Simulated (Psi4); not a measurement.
**CH3FSi (SMILES F[C][SiH3]): UHF-D3M(BJ)/6-311++G(2d,2p) (density fitting)**

Aim: the vertical electron affinity of CH3FSi at UHF-D3M(BJ)/6-311++G(2d,2p) (density fitting), from 2 runs. 

The calculation is run with Psi4 1.11.

4 further runs of the same task are left out: 2 that didn't finish, 2 set aside as unsound or not needed.

## Step 1: The system as given

The species is CH3FSi (6 atoms), meant as a triplet with charge 0. SMILES: `F[C][SiH3]`. Geometry: relaxed at GFN2-xTB.

Bond lengths: F1–C2 1.318 Å, C2–Si3 1.844 Å, Si3–H4 1.469 Å, Si3–H5 1.456 Å, Si3–H6 1.470 Å. Angles: F1–C2–Si3 128.5°, C2–Si3–H4 110.9°, C2–Si3–H5 103.6°, C2–Si3–H6 110.8°, H4–Si3–H5 111.6°, H4–Si3–H6 108.3°, H5–Si3–H6 111.7°.

## Step 2: Energy and forces at UHF-D3M(BJ)/6-311++G(2d,2p) (density fitting)

File calc.dat:

```
memory 1600 MB

molecule {
  0 3
  F      0.224090    -1.972460     1.187430
  C      0.716820    -1.061660     0.372510
  Si    -0.092860     0.468300    -0.264490
  H     -1.296310     0.138890    -1.040580
  H      0.933630     1.077090    -1.098720
  H     -0.485360     1.349840     0.843840
}

set globals {
  basis 6-311++G(2d,2p)
  reference uhf
}

e = gradient("hf-d3mbj2b")
```

Launch:

```bash
$ psi4 calc.dat calc.out -n 1
```

calc.out:

```text
Psi4 1.11 release

gradient() will perform analytic gradient computation.

   => Loading Basis Set <=

    Name: 6-311++G(2D,2P)
    Role: ORBITAL
    Keyword: BASIS

   => HF-D3M(BJ): Empirical Dispersion <=

        s6 =       1.000000
        s8 =       0.713190
        a1 =       0.079541
        a2 =       3.627854

         ---------------------------------------------------------
                                   SCF
                              UHF Reference
                        1 Threads,   1525 MiB Core
         ---------------------------------------------------------

  ==> Geometry <==

    Molecular point group: c1
    Full point group: C1

    Geometry (in Angstrom), charge = 0, multiplicity = 3:

       Center              X                  Y                   Z               Mass
    ------------   -----------------  -----------------  -----------------  -----------------
         F            0.072368061849    -1.415578006925     0.891873019297    18.998403162730
         C            0.565098061849    -0.504778006925     0.076953019297    12.000000000000
         SI          -0.244581938151     1.025181993075    -0.560046980703    27.976926534650
         H           -1.448031938151     0.695771993075    -1.336136980703     1.007825032230
         H            0.781908061849     1.633971993075    -1.394276980703     1.007825032230
         H           -0.637081938151     1.906721993075     0.548283019297     1.007825032230

  Running in c1 symmetry.

  Rotational constants: A =      1.70313  B =      0.15740  C =      0.15149 [cm^-1]
  Rotational constants: A =  51058.43561  B =   4718.80667  C =   4541.60888 [MHz]
  Nuclear repulsion =   92.501436336060181

  Charge       = 0
  Multiplicity = 3
  Electrons    = 32
  Nalpha       = 17
  Nbeta        = 15

  ==> Algorithm <==

  SCF Algorithm Type is DF.
  DIIS enabled.
  MOM disabled.
  Fractional occupation disabled.
  Guess Type is SAD.
  Energy threshold   = 1.00e-08
  Density threshold  = 1.00e-08
  Integral threshold = 1.00e-12

  ==> Primary Basis <==

  Basis Set: 6-311++G(2D,2P)
    Blend: 6-311++G(2D,2P)
    Number of shells: 55
    Number of basis functions: 119
    Number of Cartesian functions: 125
    Spherical Harmonics?: true
    Max angular momentum: 2

   => Loading Basis Set <=

    Name: (6-311++G(2D,2P) AUX)
    Role: JKFIT
    Keyword: DF_BASIS_SCF

  ==> Integral Setup <==

  DFHelper Memory: AOs need 0.055 GiB; user supplied 1.118 GiB.
  SCF_SUBTYPE=INCORE selected. In-core MEM_DF algorithm will be used.
  Using in-core AOs.

  ==> MemDFJK: Density-Fitted J/K Matrices <==

    J tasked:                   Yes
    K tasked:                   Yes
    wK tasked:                   No
    Memory [MiB]:              1144
    Algorithm:                 Core
    Schwarz Cutoff:           1E-12
    Mask sparsity (%):       3.2342
    Fitting Condition:        1E-10

   => Auxiliary Basis Set <=

  Basis Set: (6-311++G(2D,2P) AUX)
    Blend: AUG-CC-PVTZ-JKFIT
    Number of shells: 144
    Number of basis functions: 492
    Number of Cartesian functions: 607
    Spherical Harmonics?: true
    Max angular momentum: 4

  Minimum eigenvalue in the overlap matrix is 2.7559192493E-04.
  Reciprocal condition number of the overlap matrix is 3.2569297701E-05.
    Using symmetric orthogonalization.

  ==> Pre-Iterations <==

  SCF Guess: Superposition of Atomic Densities via on-the-fly atomic UHF (no occupation information).

   -------------------------
    Irrep   Nso     Nmo
   -------------------------
     A        119     119
   -------------------------
    Total     119     119
   -------------------------

  ==> Iterations <==

                           Total Energy        Delta E     RMS |[F,P]|

   @DF-UHF iter SAD:  -427.15094092178549   -4.27151e+02   0.00000e+00
   @DF-UHF iter   1:  -427.92327298866297   -7.72332e-01   2.49410e-03 ADIIS/DIIS
   @DF-UHF iter   2:  -427.98981537150735   -6.65424e-02   9.15619e-04 ADIIS/DIIS
   @DF-UHF iter   3:  -427.99940375609361   -9.58838e-03   4.12891e-04 ADIIS/DIIS
   @DF-UHF iter   4:  -428.00239919191307   -2.99544e-03   1.74496e-04 ADIIS/DIIS
   @DF-UHF iter   5:  -428.00284354602468   -4.44354e-04   7.01841e-05 DIIS
   @DF-UHF iter   6:  -428.00298555662249   -1.42011e-04   2.71961e-05 DIIS
   @DF-UHF iter   7:  -428.00300845404911   -2.28974e-05   1.02184e-05 DIIS
   @DF-UHF iter   8:  -428.00301167709688   -3.22305e-06   3.61035e-06 DIIS
   @DF-UHF iter   9:  -428.00301203726406   -3.60167e-07   1.33673e-06 DIIS
   @DF-UHF iter  10:  -428.00301208817359   -5.09095e-08   4.50853e-07 DIIS
   @DF-UHF iter  11:  -428.00301209351483   -5.34124e-09   1.39897e-07 DIIS
   @DF-UHF iter  12:  -428.00301209399004   -4.75211e-10   3.66203e-08 DIIS
   @DF-UHF iter  13:  -428.00301209402198   -3.19460e-11   1.07283e-08 DIIS
   @DF-UHF iter  14:  -428.00301209402448   -2.50111e-12   3.88606e-09 DIIS
  Energy and wave function converged.

  ==> Post-Iterations <==

   @Spin Contamination Metric:   1.691963509E-02
   @S^2 Expected:                2.000000000E+00
   @S^2 Observed:                2.016919635E+00
   @S   Expected:                1.000000000E+00
   @S   Observed:                1.000000000E+00

    Orbital Energies [Eh]
    ---------------------

    Alpha Occupied:

       1A    -68.796699     2A    -26.337436     3A    -11.334354
       4A     -6.143547     5A     -4.251511     6A     -4.250187
       7A     -4.249849     8A     -1.663334     9A     -0.955895
      10A     -0.777650    11A     -0.742427    12A     -0.727411
      13A     -0.634528    14A     -0.518511    15A     -0.511990
      16A     -0.431505    17A     -0.390843

    Alpha Virtual:

      18A      0.052992    19A      0.062991    20A      0.075967
      21A      0.076375    22A      0.093825    23A      0.097312
      24A      0.102810    25A      0.130010    26A      0.140863
      27A      0.170396    28A      0.187009    29A      0.199428
      30A      0.220142    31A      0.229861    32A      0.259712
      33A      0.332549    34A      0.347553    35A      0.361624
      36A      0.370935    37A      0.384923    38A      0.405896
      39A      0.446237    40A      0.466524    41A      0.509825
      42A      0.531626    43A      0.541670    44A      0.551624
      45A      0.610181    46A      0.653375    47A      0.685078
      48A      0.708694    49A      0.775977    50A      0.783085
      51A      0.826641    52A      0.844494    53A      0.884222
      54A      0.891211    55A      0.946736    56A      0.970348
      57A      1.017107    58A      1.060431    59A      1.096487
      60A      1.146576    61A      1.185572    62A      1.260637
      63A      1.309829    64A      1.352201    65A      1.424052
      66A      1.484224    67A      1.501430    68A      1.571446
      69A      1.587656    70A      1.598661    71A      1.615213
      72A      1.658605    73A      1.767890    74A      2.059515
      75A      2.066633    76A      2.081754    77A      2.088402
      78A      2.116015    79A      2.245061    80A      2.352372
      81A      2.360179    82A      2.585588    83A      2.787514
      84A      3.055021    85A      3.059715    86A      3.086463
      87A      3.199515    88A      3.250420    89A      3.275263
      90A      3.582635    91A      3.641187    92A      3.651374
      93A      3.722483    94A      3.901265    95A      4.140023
      96A      4.167898    97A      4.175503    98A      4.244506
      99A      4.246044   100A      4.282604   101A      4.348855
     102A      4.419235   103A      4.497812   104A      4.510381
     105A      6.244585   106A      6.924428   107A      6.943911
     108A      7.217407   109A      9.687020   110A      9.690810
     111A      9.881644   112A      9.931263   113A     10.299031
     114A     12.264268   115A     12.290769   116A     12.361506
     117A     24.820185   118A     68.772528   119A    144.067044

    Beta Occupied:

       1A    -68.796575     2A    -26.327066     3A    -11.287131
       4A     -6.143194     5A     -4.250308     6A     -4.250229
       7A     -4.250020     8A     -1.633688     9A     -0.848416
      10A     -0.751941    11A     -0.675627    12A     -0.674485
      13A     -0.552859    14A     -0.504512    15A     -0.496057

    Beta Virtual:

      16A      0.044449    17A      0.064278    18A      0.068468
      19A      0.074133    20A      0.084005    21A      0.085975
      22A      0.096693    23A      0.111382    24A      0.115992
      25A      0.152709    26A      0.163663    27A      0.172429
      28A      0.195420    29A      0.208975    30A      0.261712
      31A      0.272643    32A      0.279466    33A      0.348272
      34A      0.356468    35A      0.365035    36A      0.385859
      37A      0.391113    38A      0.414777    39A      0.489155
      40A      0.491518    41A      0.517621    42A      0.542275
      43A      0.545924    44A      0.564061    45A      0.646898
      46A      0.674906    47A      0.734000    48A      0.792900
      49A      0.803795    50A      0.822356    51A      0.835566
      52A      0.887437    53A      0.915628    54A      0.915854
      55A      0.969921    56A      1.019209    57A      1.047943
      58A      1.081545    59A      1.138452    60A      1.185151
      61A      1.202041    62A      1.266984    63A      1.314293
      64A      1.373300    65A      1.448413    66A      1.498684
      67A      1.510585    68A      1.574167    69A      1.592035
      70A      1.612036    71A      1.630751    72A      1.670728
      73A      1.787758    74A      2.066831    75A      2.069567
      76A      2.083803    77A      2.091208    78A      2.118167
      79A      2.250226    80A      2.368439    81A      2.376782
      82A      2.611443    83A      2.807370    84A      3.064673
      85A      3.097310    86A      3.111795    87A      3.261813
      88A      3.281197    89A      3.326972    90A      3.628098
      91A      3.745101    92A      3.748712    93A      3.802585
      94A      3.960070    95A      4.142493    96A      4.172161
      97A      4.176753    98A      4.246207    99A      4.250338
     100A      4.286106   101A      4.376684   102A      4.422631
     103A      4.501678   104A      4.512804   105A      6.245763
     106A      6.944432   107A      6.962736   108A      7.222788
     109A      9.709333   110A      9.712748   111A      9.893635
     112A      9.942202   113A     10.305485   114A     12.263975
     115A     12.290813   116A     12.363000   117A     24.854869
     118A     68.778535   119A    144.067198

    Final Occupation by Irrep:
              A
    DOCC [    15 ]
    SOCC [     2 ]
    NA   [    17 ]
    NB   [    15 ]

  @DF-UHF Final Energy:  -428.00301209402448

   => Energetics <=

    Nuclear Repulsion Energy =             92.5014363360601806
    One-Electron Energy =                -776.7085233538741704
    Two-Electron Energy =                 256.2743700593357516
    Total Energy =                       -428.0030120940244842

  UHF NO Occupations:
  HONO-2 :   15  A 1.9941996
  HONO-1 :   16  A 1.0000000
  HONO-0 :   17  A 1.0000000
  LUNO+0 :   18  A 0.0058004
  LUNO+1 :   19  A 0.0009183
  LUNO+2 :   20  A 0.0008408
  LUNO+3 :   21  A 0.0003968

Computation Completed

Properties will be evaluated at   0.000000,   0.000000,   0.000000 [a0]

Properties computed using the SCF density matrix

 Multipole Moments:

 ------------------------------------------------------------------------------------
     Multipole            Electronic (a.u.)      Nuclear  (a.u.)        Total (a.u.)
 ------------------------------------------------------------------------------------

 L = 1.  Multiply by 2.5417464519 to convert [e a0] to [Debye]
 Dipole X            :          1.2206307           -1.2953166           -0.0746859
 Dipole Y            :         -4.8374449            5.3292994            0.4918544
 Dipole Z            :          2.6113542           -2.8992431           -0.2878889
 Magnitude           :                                                    0.5747859

 ------------------------------------------------------------------------------------

	total time  =          5 seconds =       0.08 minutes

         ------------------------------------------------------------
                                   SCF GRAD
         ------------------------------------------------------------

  ==> Geometry <==

    Molecular point group: c1
    Full point group: C1

    Geometry (in Angstrom), charge = 0, multiplicity = 3:

       Center              X                  Y                   Z               Mass
    ------------   -----------------  -----------------  -----------------  -----------------
         F            0.072368061849    -1.415578006925     0.891873019297    18.998403162730
         C            0.565098061849    -0.504778006925     0.076953019297    12.000000000000
         SI          -0.244581938151     1.025181993075    -0.560046980703    27.976926534650
         H           -1.448031938151     0.695771993075    -1.336136980703     1.007825032230
         H            0.781908061849     1.633971993075    -1.394276980703     1.007825032230
         H           -0.637081938151     1.906721993075     0.548283019297     1.007825032230

  Nuclear repulsion =   92.501436336060181

  ==> Basis Set <==

  Basis Set: 6-311++G(2D,2P)
    Blend: 6-311++G(2D,2P)
    Number of shells: 55
    Number of basis functions: 119
    Number of Cartesian functions: 125
    Spherical Harmonics?: true
    Max angular momentum: 2

  ==> DFJKGrad: Density-Fitted SCF Gradients <==

    Gradient:                    1
    J tasked:                  Yes
    K tasked:                  Yes
    wK tasked:                  No
    Integrals threads:           1
    Memory [MiB]:             1144
    Schwarz Cutoff:          1E-12
    Fitting Condition:       1E-10

   => Auxiliary Basis Set <=

  Basis Set: (6-311++G(2D,2P) AUX)
    Blend: AUG-CC-PVTZ-JKFIT
    Number of shells: 144
    Number of basis functions: 492
    Number of Cartesian functions: 607
    Spherical Harmonics?: true
    Max angular momentum: 4

  -Total Gradient:
     Atom            X                  Y                   Z
    ------   -----------------  -----------------  -----------------
       1       -0.004685900289    -0.008765232608     0.007871401592
       2        0.010225701971     0.001236929766    -0.005416806657
       3       -0.002110883695     0.008973866500    -0.004913751344
       4       -0.001554249455     0.000480377477     0.000168382450
       5       -0.000385378256    -0.002568360032     0.001818300226
       6       -0.001489290275     0.000642418895     0.000472473733

	total time  =          1 seconds =       0.02 minutes

    Psi4 run time: 0:00:05.77
```

Run time: 7.5 s. Hardware: 1 thread of Intel Xeon Platinum 8259CL at 2.50GHz (Skylake/Cascade Lake), shared host; peak memory 0.28 GiB.

[end of part 1 of 2]
